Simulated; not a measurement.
Input file for the program: FCI/cc-pVDZ on OH, 2S+1 = 2, a point of a bond scan (R = 1.172 Å).

Input:
```yaml
crystal:
  periodic: [false, false, false]
  atoms:
    - {symbol: O, position_ang: [-0.00000000, -0.00000000, -0.10853160]}
    - {symbol: H, position_ang: [0.00000000, 0.00000000, 1.06360970]}
basis:
  gaussian:
    orbitals: cc-pVDZ
magnetization: {spin_polarized: false, initial_magnetization: 1}
correlation: {method: fci, electrons: outside_noble_gas}
```

It printed:

```
WARN dft: RAYON_NUM_THREADS=1 ignored (pool sized by the plan → 1); use --threads N
Functional definition: HF
integrals: 0.00 GiB planned
276 factors; integrals over basis functions are off by at most 1.2e-7 eV
mean field: 0.04 GiB planned
mean field evaluation 1: about -2050.1363 eV, gradient 1.3e1 eV
mean field evaluation 2: about -2050.1363 eV, gradient 1.3e1 eV
mean field evaluation 4: about -2050.6265 eV, gradient 1.4e0 eV
mean field evaluation 8: about -2050.6351 eV, gradient 3.4e-5 eV
mean field evaluation 16: about -2050.6351 eV, gradient 2.5e-5 eV
mean field -2050.63506054 eV, -75.3594485045 hartree, gradient 1.2e-6 eV, S^2 0.750000; 2 other end points of the search recorded, 0 dependent functions left out
mean field evaluation 32: about -2050.7546 eV, gradient 4.4e-1 eV
1 core orbitals not correlated
reference -2050.63506054 eV, -75.3594485045 hartree; 4, 3 occupied and 14, 15 virtual orbitals, 276 factors
configuration interaction: 0.39 GiB planned
state -2055.51154427 eV, -75.5386559760 hartree
Total energy: -2055.51154427 eV, -75.5386559760 hartree
```

The calculation finished and met its thresholds.

Cost: roughly 1.7 core-seconds.
